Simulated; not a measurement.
A nudged elastic band was laid between two geometries of ClH3Si + H3N (9 atoms, charge 0, multiplicity 1).

The calculation used an electronic-structure code, RKS PBE-D4/def2-SVP.

```
movable images  : 7
climbing image  : yes
spring          : 5.0 eV/Å²
optimiser       : quadratic models (default)
start path      : through a guess of the saddle point
force threshold : 0.05 eV/Å
iteration limit : 60
end points      : relaxed
```

First end point:

```xyz
9
Properties=species:S:1:pos:R:3
Si 0.237 0.021 0.016
Cl 0.552 0.240 2.086
H 1.656 0.053 -0.509
H -0.452 1.193 -0.614
H -0.304 -1.322 -0.368
N -2.280 -0.044 0.994
H -3.082 -0.204 0.368
H -2.463 0.840 1.488
H -2.315 -0.777 1.715
```

Last end point:

```xyz
9
Properties=species:S:1:pos:R:3
Si -0.451 -0.022 -0.410
Cl -0.201 0.528 3.262
H 0.611 -0.980 0.035
H 0.009 1.402 -0.345
H -0.845 -0.345 -1.830
N -1.796 -0.172 0.753
H -2.190 -1.114 0.864
H -2.570 0.492 0.628
H -1.017 0.210 2.219
```

(1) What changes between the two ends?

(2) Give the energies along the band, and the barrier.

(3) What is the geometry of the highest image?

(4) What are the harmonic wavenumbers there?

Answers

(1) Bonds broken: Si1–Cl2, N6–H9. Bonds formed: Si1–N6, Cl2–H9. ClH3Si + H3N becomes ClH + H5NSi.

(2) It converged. The highest image is number 5 of 0 to 8, 13.7 kcal/mol above the first end and 6.9 kcal/mol above the last; the last end lies 6.9 kcal/mol above the first. A vibrational analysis at the climbing image gives one clearly imaginary mode, 145i cm⁻¹: a first-order saddle point. The orbitals stay closed-shell, which can raise the energy where a bond breaks towards radicals; this wasn't checked here.

| image | path coordinate (Å) | energy (kcal/mol) | Si1–Cl2 (Å) | N6–H9 (Å) | Si1–N6 (Å) |
| --- | --- | --- | --- | --- | --- |
| 0 | 0.00 | 0.0 | 2.11 | 1.03 | 2.70 |
| 1 | 1.01 | 0.3 | 2.10 | 1.03 | 2.81 |
| 2 | 2.01 | 0.3 | 2.10 | 1.03 | 2.89 |
| 3 | 3.02 | 3.4 | 2.15 | 1.03 | 2.36 |
| 4 | 4.03 | 11.6 | 2.29 | 1.04 | 2.09 |
| 5 | 5.04 | 13.7 | 2.70 | 1.11 | 1.91 |
| 6 | 5.47 | 11.7 | 3.01 | 1.32 | 1.85 |
| 7 | 5.91 | 7.6 | 3.37 | 1.60 | 1.80 |
| 8 | 6.34 | 6.9 | 3.72 | 1.70 | 1.78 |

(3) 
```xyz
9
Properties=species:S:1:pos:R:3
Si -0.299 0.071 -0.106
Cl 0.215 0.675 2.478
H 0.740 -0.968 0.143
H 0.021 1.515 -0.296
H -0.931 -0.345 -1.432
N -1.883 -0.224 0.926
H -2.251 -1.185 0.865
H -2.645 0.432 0.696
H -1.418 0.029 1.901
```

(4) 145i, 152, 289, 373, 496, 520, 579, 795, 808, 878, 962, 989, 1137, 1454, 1487, 2051, 2207, 2250, 2312, 3388, 3483 cm⁻¹.

Time of the run: 2.2 min on 2 threads of Arm Neoverse V1 (shared host), peak memory 0.12 GiB.
